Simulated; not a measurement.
# C₄H₄F₂: geometry at several levels, part 2 of 2

Aim: geometry at several levels, for C₄H₄F₂, with the cost of each level.

Gaussian bases.

### Step 3. Relaxation, r2SCAN-D4/def2-TZVPP

input.yaml

```yaml
crystal:
  periodic: [false, false, false]
  atoms:
    - { symbol: C, position_ang: [-1.81029286, -2.12964208, 0.8792844] }
    - { symbol: C, position_ang: [-2.71065016, -2.72411822, 0.30867237] }
    - { symbol: F, position_ang: [1.81618975, 2.15989411, -0.33606528] }
    - { symbol: C, position_ang: [0.80039795, 1.49630916, -0.90016788] }
    - { symbol: C, position_ang: [0.12651744, 0.51436511, -0.28105138] }
    - { symbol: F, position_ang: [0.41941738, 0.11202815, 0.97040093] }
    - { symbol: H, position_ang: [-1.00883279, -1.5910237, 1.37106392] }
    - { symbol: H, position_ang: [-3.5095218, -3.25693006, -0.18931816] }
    - { symbol: H, position_ang: [0.54794295, 1.81393862, -1.92439786] }
    - { symbol: H, position_ang: [-0.70771786, -0.02820109, -0.75352106] }
basis:
  gaussian: { orbitals: def2-TZVPP }
hamiltonian:
  xc: r2scan
  dispersion: d4
relax:
  f_tol: 0.002
  max_steps: 150
```

On the command line:

```
> dft run input.yaml --threads 4 --pin off --max-ram 10240MiB --backend cpu --events-out ev --progress --plain --runs-dir out
```

Output:

```text
Warning: RAYON_NUM_THREADS=4 ignored (pool sized by the plan → 4); use --threads N
The last accepted step is kept in <dir> (removed where the run ends without a failure and the disk answers)
Engine: dft, x86_64-unknown-linux-gnu
Functional definition: r2SCAN
  parameter k0 = 0.174
  parameter k1 = 0.065
  parameter a1 = 4.9479
  exchange = r2scan_x(k0 = k0, k1 = k1, a1 = a1)
  correlation = r2scan_c
1268 factors; their error is unknown
mean field evaluation 1: about -9634.8042 eV, gradient 5.8e1 eV
mean field evaluation 2: about -9633.6760 eV, gradient 6.0e1 eV
mean field evaluation 4: about -9642.3916 eV, gradient 4.3e0 eV
mean field evaluation 8: about -9642.4290 eV, gradient 2.9e-1 eV
mean field evaluation 16: about -9642.3999 eV, gradient 2.1e-3 eV
mean field -9642.39991533 eV, -354.3516610351 hartree, gradient 6.0e-5 eV, S^2 0.000000; 0 other end points of the search recorded, 0 dependent functions left out
the calculation of the forces begins
reference -9642.39992680 eV, -354.3516614566 hartree; 23, 23 occupied and 219, 219 virtual orbitals, 1268 factors
relax step   1: F+E_penalty+E_count = -9642.43586697 eV  Δ(F+E_penalty+E_count) = +0.000e0 eV  max|allowed force component| = 1.024e0 eV/Å  Δτ_max = 0.0000 Å  (33 SCF iters, accepted)
these checks for a lower state are left out or cut short: starts, cluster_reference, orbital_swaps, neighbouring_geometries, increment
1268 factors; their error is unknown
mean field -9642.46178446 eV, -354.3539346834 hartree, gradient 2.9e-5 eV, S^2 0.000000; 0 other end points of the search recorded, 0 dependent functions left out
the calculation of the forces begins
reference -9642.46179598 eV, -354.3539351069 hartree; 23, 23 occupied and 219, 219 virtual orbitals, 1268 factors
relax step   2: F+E_penalty+E_count = -9642.49742167 eV  Δ(F+E_penalty+E_count) = -6.155e-2 eV  max|allowed force component| = 2.099e-1 eV/Å  Δτ_max = 0.1085 Å  (34 SCF iters, accepted)
these checks for a lower state are left out or cut short: starts, cluster_reference, orbital_swaps, neighbouring_geometries, increment
1268 factors; their error is unknown
mean field evaluation 32: about -9642.4658 eV, gradient 2.8e-4 eV
mean field -9642.46580581 eV, -354.3540824655 hartree, gradient 2.6e-5 eV, S^2 0.000000; 0 other end points of the search recorded, 0 dependent functions left out
the calculation of the forces begins
reference -9642.46581732 eV, -354.3540828884 hartree; 23, 23 occupied and 219, 219 virtual orbitals, 1268 factors
relax step   3: F+E_penalty+E_count = -9642.50164548 eV  Δ(F+E_penalty+E_count) = -4.224e-3 eV  max|allowed force component| = 5.063e-2 eV/Å  Δτ_max = 0.0431 Å  (35 SCF iters, accepted)
these checks for a lower state are left out or cut short: starts, cluster_reference, orbital_swaps, neighbouring_geometries, increment
1268 factors; their error is unknown
mean field -9642.46697262 eV, -354.3541253450 hartree, gradient 1.9e-5 eV, S^2 0.000000; 0 other end points of the search recorded, 0 dependent functions left out
the calculation of the forces begins
reference -9642.46698415 eV, -354.3541257685 hartree; 23, 23 occupied and 219, 219 virtual orbitals, 1268 factors
relax step   4: F+E_penalty+E_count = -9642.50292632 eV  Δ(F+E_penalty+E_count) = -1.281e-3 eV  max|allowed force component| = 6.953e-2 eV/Å  Δτ_max = 0.0622 Å  (35 SCF iters, accepted)
these checks for a lower state are left out or cut short: starts, cluster_reference, orbital_swaps, neighbouring_geometries, increment
1268 factors; their error is unknown
mean field -9642.46639686 eV, -354.3541041861 hartree, gradient 1.9e-5 eV, S^2 0.000000; 0 other end points of the search recorded, 0 dependent functions left out
the calculation of the forces begins
reference -9642.46640832 eV, -354.3541046074 hartree; 23, 23 occupied and 219, 219 virtual orbitals, 1268 factors
relax step   5: F+E_penalty+E_count = -9642.50276265 eV  Δ(F+E_penalty+E_count) = +1.637e-4 eV  max|allowed force component| = 2.890e-1 eV/Å  Δτ_max = 0.1699 Å  (33 SCF iters, rejected (line search))
these checks for a lower state are left out or cut short: starts, cluster_reference, orbital_swaps, neighbouring_geometries, increment
1268 factors; their error is unknown
mean field -9642.46717279 eV, -354.3541327009 hartree, gradient 2.0e-5 eV, S^2 0.000000; 0 other end points of the search recorded, 0 dependent functions left out
the calculation of the forces begins
reference -9642.46718432 eV, -354.3541331246 hartree; 23, 23 occupied and 219, 219 virtual orbitals, 1268 factors
relax step   6: F+E_penalty+E_count = -9642.50297852 eV  Δ(F+E_penalty+E_count) = -5.220e-5 eV  max|allowed force component| = 1.506e-1 eV/Å  Δτ_max = 0.0444 Å  (35 SCF iters, accepted)
these checks for a lower state are left out or cut short: starts, cluster_reference, orbital_swaps, neighbouring_geometries, increment
1268 factors; their error is unknown
mean field -9642.46827546 eV, -354.3541732234 hartree, gradient 2.8e-5 eV, S^2 0.000000; 0 other end points of the search recorded, 0 dependent functions left out
the calculation of the forces begins
reference -9642.46828693 eV, -354.3541736451 hartree; 23, 23 occupied and 219, 219 virtual orbitals, 1268 factors
relax step   7: F+E_penalty+E_count = -9642.50451868 eV  Δ(F+E_penalty+E_count) = -1.540e-3 eV  max|allowed force component| = 4.470e-2 eV/Å  Δτ_max = 0.0977 Å  (33 SCF iters, accepted)
these checks for a lower state are left out or cut short: starts, cluster_reference, orbital_swaps, neighbouring_geometries, increment
1268 factors; their error is unknown
mean field evaluation 64: about -9642.4513 eV, gradient 5.2e0 eV
mean field -9642.46829603 eV, -354.3541739793 hartree, gradient 2.6e-5 eV, S^2 0.000000; 0 other end points of the search recorded, 0 dependent functions left out
the calculation of the forces begins
reference -9642.46830747 eV, -354.3541743996 hartree; 23, 23 occupied and 219, 219 virtual orbitals, 1268 factors
relax step   8: F+E_penalty+E_count = -9642.50478064 eV  Δ(F+E_penalty+E_count) = -2.620e-4 eV  max|allowed force component| = 1.281e-1 eV/Å  Δτ_max = 0.0808 Å  (33 SCF iters, accepted)
these checks for a lower state are left out or cut short: starts, cluster_reference, orbital_swaps, neighbouring_geometries, increment
1268 factors; their error is unknown
mean field -9642.46877405 eV, -354.3541915462 hartree, gradient 2.8e-5 eV, S^2 0.000000; 0 other end points of the search recorded, 0 dependent functions left out
the calculation of the forces begins
reference -9642.46878548 eV, -354.3541919664 hartree; 23, 23 occupied and 219, 219 virtual orbitals, 1268 factors
relax step   9: F+E_penalty+E_count = -9642.50524841 eV  Δ(F+E_penalty+E_count) = -4.678e-4 eV  max|allowed force component| = 8.003e-2 eV/Å  Δτ_max = 0.0309 Å  (34 SCF iters, accepted)
these checks for a lower state are left out or cut short: starts, cluster_reference, orbital_swaps, neighbouring_geometries, increment
1268 factors; their error is unknown
mean field -9642.46907669 eV, -354.3542026681 hartree, gradient 1.8e-5 eV, S^2 0.000000; 0 other end points of the search recorded, 0 dependent functions left out
the calculation of the forces begins
reference -9642.46908811 eV, -354.3542030879 hartree; 23, 23 occupied and 219, 219 virtual orbitals, 1268 factors
relax step  10: F+E_penalty+E_count = -9642.50560716 eV  Δ(F+E_penalty+E_count) = -3.588e-4 eV  max|allowed force component| = 1.765e-2 eV/Å  Δτ_max = 0.0263 Å  (36 SCF iters, accepted)
these checks for a lower state are left out or cut short: starts, cluster_reference, orbital_swaps, neighbouring_geometries, increment
1268 factors; their error is unknown
mean field -9642.46913108 eV, -354.3542046667 hartree, gradient 2.8e-5 eV, S^2 0.000000; 0 other end points of the search recorded, 0 dependent functions left out
the calculation of the forces begins
reference -9642.46914248 eV, -354.3542050859 hartree; 23, 23 occupied and 219, 219 virtual orbitals, 1268 factors
relax step  11: F+E_penalty+E_count = -9642.50579192 eV  Δ(F+E_penalty+E_count) = -1.848e-4 eV  max|allowed force component| = 8.552e-3 eV/Å  Δτ_max = 0.0459 Å  (35 SCF iters, accepted)
these checks for a lower state are left out or cut short: starts, cluster_reference, orbital_swaps, neighbouring_geometries, increment
1268 factors; their error is unknown
mean field evaluation 96: about -9642.4691 eV, gradient 9.8e-3 eV
mean field -9642.46913030 eV, -354.3542046383 hartree, gradient 2.8e-5 eV, S^2 0.000000; 0 other end points of the search recorded, 0 dependent functions left out
the calculation of the forces begins
reference -9642.46914171 eV, -354.3542050574 hartree; 23, 23 occupied and 219, 219 virtual orbitals, 1268 factors
relax step  12: F+E_penalty+E_count = -9642.50583953 eV  Δ(F+E_penalty+E_count) = -4.761e-5 eV  max|allowed force component| = 8.149e-3 eV/Å  Δτ_max = 0.0320 Å  (34 SCF iters, accepted)
these checks for a lower state are left out or cut short: starts, cluster_reference, orbital_swaps, neighbouring_geometries, increment
1268 factors; their error is unknown
mean field -9642.46911681 eV, -354.3542041425 hartree, gradient 2.8e-5 eV, S^2 0.000000; 0 other end points of the search recorded, 0 dependent functions left out
the calculation of the forces begins
reference -9642.46912822 eV, -354.3542045616 hartree; 23, 23 occupied and 219, 219 virtual orbitals, 1268 factors
relax step  13: F+E_penalty+E_count = -9642.50584943 eV  Δ(F+E_penalty+E_count) = -9.901e-6 eV  max|allowed force component| = 5.434e-3 eV/Å  Δτ_max = 0.0086 Å  (36 SCF iters, accepted)
these checks for a lower state are left out or cut short: starts, cluster_reference, orbital_swaps, neighbouring_geometries, increment
1268 factors; their error is unknown
mean field -9642.46911706 eV, -354.3542041516 hartree, gradient 2.8e-5 eV, S^2 0.000000; 0 other end points of the search recorded, 0 dependent functions left out
the calculation of the forces begins
reference -9642.46912846 eV, -354.3542045707 hartree; 23, 23 occupied and 219, 219 virtual orbitals, 1268 factors
relax step  14: F+E_penalty+E_count = -9642.50585426 eV  Δ(F+E_penalty+E_count) = -4.834e-6 eV  max|allowed force component| = 1.908e-3 eV/Å  Δτ_max = 0.0042 Å  (37 SCF iters, accepted)
these checks for a lower state are left out or cut short: starts, cluster_reference, orbital_swaps, neighbouring_geometries, increment
1268 factors; their error is unknown
mean field -9642.46911193 eV, -354.3542039632 hartree, gradient 2.8e-5 eV, S^2 0.000000; 0 other end points of the search recorded, 0 dependent functions left out
the calculation of the forces begins
reference -9642.46912333 eV, -354.3542043822 hartree; 23, 23 occupied and 219, 219 virtual orbitals, 1268 factors
relax step  15: F+E_penalty+E_count = -9642.50585611 eV  Δ(F+E_penalty+E_count) = -1.845e-6 eV  max|allowed force component| = 1.887e-3 eV/Å  Δτ_max = 0.0034 Å  (37 SCF iters, accepted)
these checks for a lower state are left out or cut short: starts, cluster_reference, orbital_swaps, neighbouring_geometries, increment
1268 factors; their error is unknown
mean field -9642.46911681 eV, -354.3542041424 hartree, gradient 2.8e-5 eV, S^2 0.000000; 0 other end points of the search recorded, 0 dependent functions left out
the calculation of the forces begins
reference -9642.46912821 eV, -354.3542045614 hartree; 23, 23 occupied and 219, 219 virtual orbitals, 1268 factors
relax step  16: F+E_penalty+E_count = -9642.50585685 eV  Δ(F+E_penalty+E_count) = -7.434e-7 eV  max|allowed force component| = 1.200e-3 eV/Å  Δτ_max = 0.0026 Å  (37 SCF iters, accepted)
these checks for a lower state are left out or cut short: starts, cluster_reference, orbital_swaps, neighbouring_geometries, increment
1268 factors; their error is unknown
mean field evaluation 128: about -9642.4895 eV, gradient 5.5e-4 eV
mean field -9642.46912550 eV, -354.3542044617 hartree, gradient 2.8e-5 eV, S^2 0.000000; 0 other end points of the search recorded, 0 dependent functions left out
the calculation of the forces begins
reference -9642.46913690 eV, -354.3542048808 hartree; 23, 23 occupied and 219, 219 virtual orbitals, 1268 factors
relax step  17: F+E_penalty+E_count = -9642.50585735 eV  Δ(F+E_penalty+E_count) = -5.001e-7 eV  max|allowed force component| = 2.257e-3 eV/Å  Δτ_max = 0.0046 Å  (37 SCF iters, accepted)
these checks for a lower state are left out or cut short: starts, cluster_reference, orbital_swaps, neighbouring_geometries, increment
1268 factors; their error is unknown
mean field -9642.46911992 eV, -354.3542042567 hartree, gradient 1.8e-5 eV, S^2 0.000000; 0 other end points of the search recorded, 0 dependent functions left out
the calculation of the forces begins
reference -9642.46913132 eV, -354.3542046758 hartree; 23, 23 occupied and 219, 219 virtual orbitals, 1268 factors
relax step  18: F+E_penalty+E_count = -9642.50585797 eV  Δ(F+E_penalty+E_count) = -6.226e-7 eV  max|allowed force component| = 2.107e-3 eV/Å  Δτ_max = 0.0031 Å  (37 SCF iters, accepted)
these checks for a lower state are left out or cut short: starts, cluster_reference, orbital_swaps, neighbouring_geometries, increment
1268 factors; their error is unknown
mean field -9642.46912315 eV, -354.3542043755 hartree, gradient 2.8e-5 eV, S^2 0.000000; 0 other end points of the search recorded, 0 dependent functions left out
the calculation of the forces begins
reference -9642.46913456 eV, -354.3542047946 hartree; 23, 23 occupied and 219, 219 virtual orbitals, 1268 factors
relax step  19: F+E_penalty+E_count = -9642.50585819 eV  Δ(F+E_penalty+E_count) = -2.199e-7 eV  max|allowed force component| = 6.576e-4 eV/Å  Δτ_max = 0.0009 Å  (37 SCF iters, accepted)
1268 factors; their error is unknown
mean field evaluation 160: about -9642.4877 eV, gradient 8.8e-1 eV
mean field -9642.46912315 eV, -354.3542043755 hartree, gradient 2.8e-5 eV, S^2 0.000000; 1 other end points of the search recorded, 0 dependent functions left out
the calculation of the forces begins
reference -9642.46913456 eV, -354.3542047946 hartree; 23, 23 occupied and 219, 219 virtual orbitals, 1268 factors
Total energy: -9642.50586960 eV, -354.3555547824 hartree
Atom 0 at    -1.778225    -2.150631     0.997441 Å, force     0.000145     0.000333    -0.000342 eV/Å
Atom 1 at    -2.596800    -2.540726     0.211794 Å, force    -0.000470    -0.000474    -0.000051 eV/Å
Atom 2 at     1.701280     2.155365    -0.437056 Å, force    -0.000190    -0.000072    -0.000016 eV/Å
Atom 3 at     0.699350     1.429310    -0.946804 Å, force    -0.000153    -0.000106    -0.000404 eV/Å
Atom 4 at     0.111017     0.459606    -0.265457 Å, force     0.000341    -0.000012    -0.000638 eV/Å
Atom 5 at     0.486792     0.145184     0.984504 Å, force    -0.000203     0.000021     0.000142 eV/Å
Atom 6 at    -1.046885    -1.793115     1.683175 Å, force     0.000025    -0.000070     0.000189 eV/Å
Atom 7 at    -3.326208    -2.895057    -0.476235 Å, force     0.000355     0.000291     0.000199 eV/Å
Atom 8 at     0.412797     1.698841    -1.953992 Å, force     0.000077    -0.000055     0.000658 eV/Å
Atom 9 at    -0.699667    -0.142157    -0.652470 Å, force     0.000074     0.000145     0.000262 eV/Å
Dipole moment:    -0.286934    -0.093010    -0.353584 e Å
```

Run time: 1.7 min. Hardware: 4 threads of Intel Xeon at 2.50GHz (Skylake/Cascade Lake), shared host; peak memory 0.32 GiB.

Relaxation path:

```csv
step,energy from step 1 (eV),largest force component (eV/Å)
1,0.0000,1.0239
2,-0.0616,0.2099
3,-0.0658,0.0506
4,-0.0671,0.0695
5,-0.0669,0.2890
6,-0.0671,0.1506
7,-0.0687,0.0447
8,-0.0689,0.1281
9,-0.0694,0.0800
10,-0.0697,0.0177
11,-0.0699,0.0086
12,-0.0700,0.0081
13,-0.0700,0.0054
14,-0.0700,0.0019
15,-0.0700,0.0019
16,-0.0700,0.0012
17,-0.0700,0.0023
18,-0.0700,0.0021
19,-0.0700,0.0007
```

Step 1 is the start. Step 5 was tried and not accepted.

Before: Bond lengths: C1–C2 1.221 Å, F3–C4 1.338 Å, C4–C5 1.342 Å, C5–F6 1.347 Å, C1–H7 1.084 Å, C2–H8 1.082 Å, C4–H9 1.102 Å, C5–H10 1.102 Å. Angles: C1–C2–H8 179.5°, C2–C1–H7 179.0°, F3–C4–C5 123.3°, F3–C4–H9 115.0°, C5–C4–H9 121.6°, C4–C5–F6 122.5°, C4–C5–H10 122.9°, F6–C5–H10 114.6°.

After: Bond lengths: C1–C2 1.200 Å, F3–C4 1.338 Å, C4–C5 1.323 Å, C5–F6 1.343 Å, C1–H7 1.064 Å, C2–H8 1.063 Å, C4–H9 1.081 Å, C5–H10 1.081 Å. Angles: C1–C2–H8 179.3°, C2–C1–H7 179.1°, F3–C4–C5 122.3°, F3–C4–H9 114.7°, C5–C4–H9 123.0°, C4–C5–F6 121.8°, C4–C5–H10 123.8°, F6–C5–H10 114.4°.

### Step 4. Relaxation, B3LYP-D4/def2-TZVPP

input.yaml: that of step 3 with these lines changed.

```diff
@@ -16,3 +16,3 @@
 hamiltonian:
-  xc: r2scan
+  xc: { name: B3LYP }
   dispersion: d4
```

On the command line:

```
> dft run input.yaml --threads 4 --pin off --max-ram 10240MiB --backend cpu --events-out ev --progress --plain --runs-dir out
```

Output, cut to the lines that bear on the results:

```text
Warning: RAYON_NUM_THREADS=4 ignored (pool sized by the plan → 4); use --threads N
[...]
Functional definition: B3LYP
[...]
1268 factors; their error is unknown
[...]
mean field -9647.57867851 eV, -354.5419770715 hartree, gradient 2.4e-5 eV, S^2 0.000000; 0 other end points of the search recorded, 0 dependent functions left out
[...]
reference -9647.57895526 eV, -354.5419872418 hartree; 23, 23 occupied and 219, 219 virtual orbitals, 1268 factors
relax step   1: F+E_penalty+E_count = -9647.78533103 eV  Δ(F+E_penalty+E_count) = +0.000e0 eV  max|allowed force component| = 1.188e0 eV/Å  Δτ_max = 0.0000 Å  (32 SCF iters, accepted)
[...]
relax step   4: F+E_penalty+E_count = -9647.86515515 eV  Δ(F+E_penalty+E_count) = -7.884e-4 eV  max|allowed force component| = 5.163e-2 eV/Å  Δτ_max = 0.0427 Å  (33 SCF iters, accepted)
[...]
Total energy: -9647.86792075 eV, -354.5526065280 hartree
Atom 0 at    -1.786601    -2.154298     0.985578 Å, force     0.000108    -0.000533     0.001346 eV/Å
Atom 1 at    -2.612359    -2.562023     0.220736 Å, force    -0.000251     0.000589    -0.001532 eV/Å
Atom 2 at     1.713971     2.165275    -0.436509 Å, force    -0.000045    -0.000187     0.000142 eV/Å
Atom 3 at     0.709472     1.436947    -0.942542 Å, force    -0.000087     0.000109     0.000298 eV/Å
Atom 4 at     0.118776     0.469350    -0.265572 Å, force    -0.000531     0.000510    -0.001579 eV/Å
Atom 5 at     0.485100     0.144395     0.986103 Å, force     0.000347    -0.000230     0.000721 eV/Å
Atom 6 at    -1.048759    -1.781540     1.653930 Å, force     0.000324     0.000419    -0.000189 eV/Å
Atom 7 at    -3.348380    -2.931587    -0.450024 Å, force    -0.000154    -0.000367     0.000384 eV/Å
Atom 8 at     0.423023     1.705805    -1.947830 Å, force    -0.000008    -0.000276     0.000195 eV/Å
Atom 9 at    -0.690795    -0.125703    -0.658969 Å, force     0.000298    -0.000034     0.000214 eV/Å
Dipole moment:    -0.299677    -0.094005    -0.373873 e Å
```

It took 96 s on 4 threads of Intel Xeon at 2.50GHz (Skylake/Cascade Lake), shared host; peak memory 0.59 GiB.

Step by step:

| step | E - E(step 1) (eV) | largest force component (eV/Å) |
| --- | --- | --- |
| 1 | 0.0000 | 1.1884 |
| 2 | -0.0749 | 0.2621 |
| 3 | -0.0790 | 0.0619 |
| 4 | -0.0798 | 0.0516 |
| 5 | -0.0803 | 0.2080 |
| 6 | -0.0813 | 0.0933 |
| 7 | -0.0816 | 0.0055 |
| 8 | -0.0821 | 0.0173 |
| 9 | -0.0819 | 0.0841 |
| 10 | -0.0822 | 0.0155 |
| 11 | -0.0823 | 0.0232 |
| 12 | -0.0823 | 0.0101 |
| 13 | -0.0823 | 0.0035 |
| 14 | -0.0823 | 0.0024 |
| 15 | -0.0823 | 0.0016 |

Step 1 is the start. Step 9 was tried and not accepted.

Before: Bond lengths: C1–C2 1.221 Å, F3–C4 1.338 Å, C4–C5 1.342 Å, C5–F6 1.347 Å, C1–H7 1.084 Å, C2–H8 1.082 Å, C4–H9 1.102 Å, C5–H10 1.102 Å. Angles: C1–C2–H8 179.5°, C2–C1–H7 179.0°, F3–C4–C5 123.3°, F3–C4–H9 115.0°, C5–C4–H9 121.6°, C4–C5–F6 122.5°, C4–C5–H10 122.9°, F6–C5–H10 114.6°.

After: Bond lengths: C1–C2 1.197 Å, F3–C4 1.340 Å, C4–C5 1.320 Å, C5–F6 1.344 Å, C1–H7 1.063 Å, C2–H8 1.062 Å, C4–H9 1.079 Å, C5–H10 1.079 Å. Angles: C1–C2–H8 179.4°, C2–C1–H7 179.1°, F3–C4–C5 122.7°, F3–C4–H9 114.5°, C5–C4–H9 122.8°, C4–C5–F6 122.2°, C4–C5–H10 123.6°, F6–C5–H10 114.2°.

### Step 5. The levels compared

```csv
level,C1–C2 (Å),F3–C4 (Å),C4–C5 (Å),rotational constants (MHz),dipole (D),CPU time
r2SCAN-D4/def2-TZVPP,1.1998,1.3382,1.3231,"11773, 1076.8, 986.57",2.23,6 min
B3LYP-D4/def2-TZVPP,1.1971,1.3400,1.3204,"11900, 1064.6, 977.21",2.35,5.7 min
```

Constants are for the commonest isotopes at the equilibrium geometry; times are CPU times of the relaxations.

### Step 6. What came out

This closing draws on all 2 parts.

| quantity | value |
| --- | --- |
| C1–C2 at B3LYP-D4/def2-TZVPP | 1.197 Å |
| F3–C4 at B3LYP-D4/def2-TZVPP | 1.340 Å |
| C4–C5 at B3LYP-D4/def2-TZVPP | 1.320 Å |

The C–C distance spreads over 0.003 Å, from B3LYP-D4/def2-TZVPP (shortest) to r2SCAN-D4/def2-TZVPP.
